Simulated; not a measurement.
Compare A (`CCCOCC`) with its isomer B (`CCCC(C)O`).

Calculated with an electronic-structure code (gas phase, PBE0-D4/def2-TZVP geometries, no zero-point term in ΔE). CBS: MP2 limit from def2 TZ/QZ plus the TZ coupled-cluster correction, frozen cores. Functionals use def2-TZVPP. B3LYP here is the variant with VWN-RPA as its local correlation; programs differ in this. Each species was taken in one conformer, which may not be the lowest.

(1) Which is lower in electronic energy at CCSD(T)/CBS, and by how much? (Best estimate.)

(2) Give E(B) − E(A) in kJ/mol with MP2/def2-TZVPP, r2SCAN-D4, CCSD/def2-TZVPP, HF/def2-TZVPP, B2PLYP, B3LYP-D4, B3LYP. (Estimate.)

Largest T1 diagnostic: 0.010.

Results:

(1) Computed: B, by 46.9 kJ/mol.

(2) Computed: MP2/def2-TZVPP -49.1, r2SCAN-D4 -41.1, CCSD/def2-TZVPP -43.3, HF/def2-TZVPP -31.3, B2PLYP -38.5, B3LYP-D4 -36.6, B3LYP -33.2. None reverses the order clearly.

In def2-TZVPP, CCSD(T) changes the Hartree–Fock value by −12.9 kJ/mol (the triples alone add −0.9 kJ/mol) and MP2 changes it by −17.8 kJ/mol. The D4 term adds −3.4 kJ/mol with B3LYP and −1.8 kJ/mol with PBE0; it sums over pairs of atoms, weighted by their polarisabilities, and B3LYP, whose exchange is more repulsive, gets the larger term.

Wall times of runs on species here (18 atoms): PBE0-D4/def2-TZVPP single point (2 runs), 2.9 to 4.1 s each; PBE0-D4/def2-TZVP relaxation (2 runs), 11 to 17 s each. They ran on one NVIDIA H100 GPU, with 2 threads of AMD EPYC 7R13. The hosts and some GPUs were shared with other jobs. The program was a development build.
